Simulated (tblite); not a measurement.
# One shape, several levels: C3H6S (allyl mercaptan)

We compute a comparison of 3 runs (GFN2-xTB, GFN1-xTB, IPEA1-xTB) of C3H6S (allyl mercaptan). The job is set up through a Python script.

Program for the calculation: tblite 0.8.0.

5 further runs of the same task are left out: 1 that didn't finish, 4 set aside as unsound or not needed.

## Step 1: Starting point

C3H6S: 10 atoms, total charge 0, spin state singlet. SMILES: `C=CCS`. The coordinates come from a PBE0-D4/def2-TZVP relaxation. This is one conformer, not always the lowest.

Bond lengths: C1–C2 1.325 Å, C2–C3 1.487 Å, C3–S4 1.822 Å, C1–H5 1.086 Å, C1–H6 1.083 Å, C2–H7 1.088 Å, C3–H8 1.092 Å, C3–H9 1.092 Å, S4–H10 1.343 Å. Some angles: C1–C2–C3 124.4°, C2–C3–S4 113.4°, C1–C2–H7 119.6°, C3–C2–H7 116.0°, C2–C1–H5 121.4°, C2–C1–H6 121.6°, C2–C3–H8 110.8°, C2–C3–H9 111.6°, S4–C3–H8 104.9°, S4–C3–H9 108.3°.

## Step 2: A calculation of the kind “dissociation” at GFN2-xTB (run 1)

The input, molecule.sdf:

```

     RDKit          3D

 10  9  0  0  0  0  0  0  0  0999 V2000
   -1.3333    0.8551   -0.5240 C   0  0  0  0  0  0  0  0  0  0  0  0
   -0.2184    0.5667    0.1314 C   0  0  0  0  0  0  0  0  0  0  0  0
    0.7385   -0.4998   -0.2673 C   0  0  0  0  0  0  0  0  0  0  0  0
    0.8711   -1.8452    0.9544 S   0  0  0  0  0  0  0  0  0  0  0  0
   -1.6220    0.3096   -1.4171 H   0  0  0  0  0  0  0  0  0  0  0  0
   -1.9992    1.6422   -0.1911 H   0  0  0  0  0  0  0  0  0  0  0  0
    0.0390    1.1280    1.0272 H   0  0  0  0  0  0  0  0  0  0  0  0
    0.4120   -0.9885   -1.1875 H   0  0  0  0  0  0  0  0  0  0  0  0
    1.7385   -0.0978   -0.4443 H   0  0  0  0  0  0  0  0  0  0  0  0
    1.4568   -1.1213    1.9215 H   0  0  0  0  0  0  0  0  0  0  0  0
  2  1  2  0
  3  2  1  0
  4  3  1  0
  5  1  1  0
  6  1  1  0
  7  2  1  0
  8  3  1  0
  9  3  1  0
 10  4  1  0
M  END
$$$$
```

The input, calc.py:

```python
import json
import numpy as np
from tblite.interface import Calculator
from rdkit import Chem

mol = Chem.MolFromMolFile("molecule.sdf", removeHs=False, sanitize=False)
symbols = [a.GetSymbol() for a in mol.GetAtoms()]
numbers = np.array([a.GetAtomicNum() for a in mol.GetAtoms()])
positions = mol.GetConformer().GetPositions() / 0.529177210903

def run(atoms, charge, uhf):
    calc = Calculator("GFN2-xTB", numbers[atoms], positions[atoms], charge=charge, uhf=uhf)
    calc.set("verbosity", 0)
    calc.add("spin-polarization", 1.0)
    return calc.singlepoint()

wfn = run(list(range(len(numbers))), 0, 0)
a, b = [0, 1, 2, 3, 4, 6, 7, 8, 9], [5]  # atoms on either side of the bond
channels = [[0, 1, 0, 1], [1, 0, -1, 0]]  # charge and unpaired electrons of a, then of b
print(f"whole molecule: E = {wfn.get('energy'):.8f} Eh")
print("fragment a:", " ".join(symbols[i] for i in a), "  fragment b:", " ".join(symbols[i] for i in b))
de = []
for qa, na, qb, nb in channels:
    ea, eb = run(a, qa, na).get("energy"), run(b, qb, nb).get("energy")
    de.append(float(ea + eb - wfn.get("energy")))
    print(f"a({qa:+d}, {na}) + b({qb:+d}, {nb}): E(a) = {ea:.6f}, E(b) = {eb:.6f} Eh, snapping energy {de[-1] * 2625.4996:.3f} kJ/mol")
out = {k: np.asarray(wfn.get(k)).tolist() for k in ("energy", "gradient", "charges", "dipole", "orbital-energies", "orbital-occupations")}
out.update(symbols=symbols, positions=(positions * 0.529177210903).tolist(), snap=de)
json.dump(out, open("results.json", "w"))
```

The run is started by

```sh
python calc.py
```

What it wrote:

```text
whole molecule: E = -12.68285309 Eh
fragment a: C C C S H H H H H   fragment b: H
a(+0, 1) + b(+0, 1): E(a) = -12.080337, E(b) = -0.429295 Eh, snapping energy 454.791 kJ/mol
a(+1, 0) + b(-1, 0): E(a) = -11.603690, E(b) = -0.610747 Eh, snapping energy 1229.826 kJ/mol
```

Wall time 1 s (1 thread of Intel Xeon at 2.50GHz (Skylake/Cascade Lake), shared host); peak memory 0.07 GiB.

## Step 3: A calculation of the kind “dissociation” at GFN1-xTB (run 2)

The input, calc.py:

```python
"""GFN1-xTB bond snapping energies"""
import json
import numpy as np
from tblite.interface import Calculator
from tblite.interface import symbols_to_numbers

geometry = """
C     -1.333300     0.855100    -0.524000
C     -0.218400     0.566700     0.131400
C      0.738500    -0.499800    -0.267300
S      0.871100    -1.845200     0.954400
H     -1.622000     0.309600    -1.417100
H     -1.999200     1.642200    -0.191100
H      0.039000     1.128000     1.027200
H      0.412000    -0.988500    -1.187500
H      1.738500    -0.097800    -0.444300
H      1.456800    -1.121300     1.921500
"""
lines = [l.split() for l in geometry.strip().splitlines()]
symbols = [l[0] for l in lines]
numbers = np.array(symbols_to_numbers(symbols))
positions = np.array([l[1:4] for l in lines], float) / 0.5291772

def run(atoms, charge, uhf):
    calc = Calculator("GFN1-xTB", numbers[atoms], positions[atoms], charge=charge, uhf=uhf)
    calc.set("verbosity", 0)
    return calc.singlepoint()

sp = run(list(range(len(numbers))), 0, 0)
a, b = [2, 3, 7, 8, 9], [0, 1, 4, 5, 6]  # atoms on either side of the bond
channels = [[0, 1, 0, 1], [1, 0, -1, 0], [-1, 0, 1, 0]]  # charge and unpaired electrons of a, then of b
print(f"whole molecule: E = {sp.get('energy'):.8f} Eh")
print("fragment a:", " ".join(symbols[i] for i in a), "  fragment b:", " ".join(symbols[i] for i in b))
de = []
for qa, na, qb, nb in channels:
    ea, eb = run(a, qa, na).get("energy"), run(b, qb, nb).get("energy")
    de.append(float(ea + eb - sp.get("energy")))
    print(f"a({qa:+d}, {na}) + b({qb:+d}, {nb}): E(a) = {ea:.6f}, E(b) = {eb:.6f} Eh, snapping energy {de[-1] * 2625.4996:.3f} kJ/mol")
out = {k: np.asarray(sp.get(k)).tolist() for k in ("energy", "gradient", "charges", "dipole", "orbital-energies", "orbital-occupations")}
out.update(symbols=symbols, positions=(positions * 0.529177210903).tolist(), snap=de)
json.dump(out, open("results.json", "w"))
```

The run is started by

```sh
python calc.py
```

What it wrote:

```text
whole molecule: E = -13.23431850 Eh
fragment a: C S H H H   fragment b: C C H H H
a(+0, 1) + b(+0, 1): E(a) = -7.331359, E(b) = -5.696760 Eh, snapping energy 541.377 kJ/mol
a(+1, 0) + b(-1, 0): E(a) = -6.811448, E(b) = -5.909602 Eh, snapping energy 1347.586 kJ/mol
a(-1, 0) + b(+1, 0): E(a) = -7.526298, E(b) = -5.153340 Eh, snapping energy 1456.313 kJ/mol
```

Run time: 0.44 s. Hardware: 1 thread of Intel Xeon at 2.50GHz (Skylake/Cascade Lake), shared host; peak memory 0.069 GiB.

## Step 4: A calculation of the kind “dissociation” at IPEA1-xTB (run 3)

molecule.sdf is that of step 2.

The input, xtb_job.py:

```python
# IPEA1-xTB bond snapping energies
import json
import numpy as np
from tblite.interface import Calculator
from rdkit import Chem

mol = Chem.MolFromMolFile("molecule.sdf", removeHs=False, sanitize=False)
symbols = [a.GetSymbol() for a in mol.GetAtoms()]
numbers = np.array([a.GetAtomicNum() for a in mol.GetAtoms()])
positions = mol.GetConformer().GetPositions() / 0.529177210903

def run(atoms, charge, uhf):
    xtb = Calculator("IPEA1-xTB", numbers[atoms], positions[atoms], charge=charge, uhf=uhf)
    xtb.set("verbosity", 0)
    xtb.add("spin-polarization", 1.0)
    return xtb.singlepoint()

wfn = run(list(range(len(numbers))), 0, 0)
a, b = [2, 3, 7, 8, 9], [0, 1, 4, 5, 6]  # atoms on either side of the bond
channels = [[0, 1, 0, 1], [1, 0, -1, 0], [-1, 0, 1, 0]]  # charge and unpaired electrons of a, then of b
print(f"whole molecule: E = {wfn.get('energy'):.8f} Eh")
print("fragment a:", " ".join(symbols[i] for i in a), "  fragment b:", " ".join(symbols[i] for i in b))
de = []
for qa, na, qb, nb in channels:
    ea, eb = run(a, qa, na).get("energy"), run(b, qb, nb).get("energy")
    de.append(float(ea + eb - wfn.get("energy")))
    print(f"a({qa:+d}, {na}) + b({qb:+d}, {nb}): E(a) = {ea:.6f}, E(b) = {eb:.6f} Eh, snapping energy {de[-1] * 627.5095:.3f} kcal/mol")
out = {k: np.asarray(wfn.get(k)).tolist() for k in ("energy", "gradient", "charges", "dipole", "orbital-energies", "orbital-occupations")}
out.update(symbols=symbols, positions=(positions * 0.529177210903).tolist(), snap=de)
json.dump(out, open("results.json", "w"))
```

The run is started by

```sh
python xtb_job.py
```

What it wrote:

```text
whole molecule: E = -14.32243877 Eh
fragment a: C S H H H   fragment b: C C H H H
a(+0, 1) + b(+0, 1): E(a) = -7.730709, E(b) = -6.314972 Eh, snapping energy 173.668 kcal/mol
a(+1, 0) + b(-1, 0): E(a) = -7.246574, E(b) = -6.528121 Eh, snapping energy 343.714 kcal/mol
a(-1, 0) + b(+1, 0): E(a) = -7.948591, E(b) = -5.798094 Eh, snapping energy 361.291 kcal/mol
```

It took 0.56 s on 1 thread of Intel Xeon at 2.50GHz (Skylake/Cascade Lake), shared host; peak memory 0.069 GiB.

## Step 5: All runs side by side

```tsv
run	level	spin polarization	energy (Eh)	dipole moment (D)	HOMO energy (eV)	LUMO energy (eV)	wall time
1	GFN2-xTB	1	-12.682853	2.27	-10.11	-6.32	1 s
2	GFN1-xTB	–	-13.234318	1.36	-10.82	-6.71	0.44 s
3	IPEA1-xTB	1	-14.322439	1.90	-10.89	-5.92	0.56 s
```

## Step 6: Summary of results

| quantity | value |
| --- | --- |
| run 3: total energy | -14.32244 Eh |
| run 3: dipole moment | 1.90 D |
| run 3: HOMO energy | -10.89 eV |
| run 3: LUMO energy | -5.92 eV |
| run 3: HOMO–LUMO gap | 4.97 eV |
| run 3: largest force on an atom | 0.968 eV/Å |

The dipole moment (its size) runs from 1.36 D (GFN1-xTB) to 2.27 D (GFN2-xTB). The HOMO–LUMO gap runs from 3.80 eV (GFN2-xTB) to 4.97 eV (IPEA1-xTB). Force-field and semi-empirical energies have zeros of their own, so their totals don't compare. All runs together took 2 s, the longest 1 s.
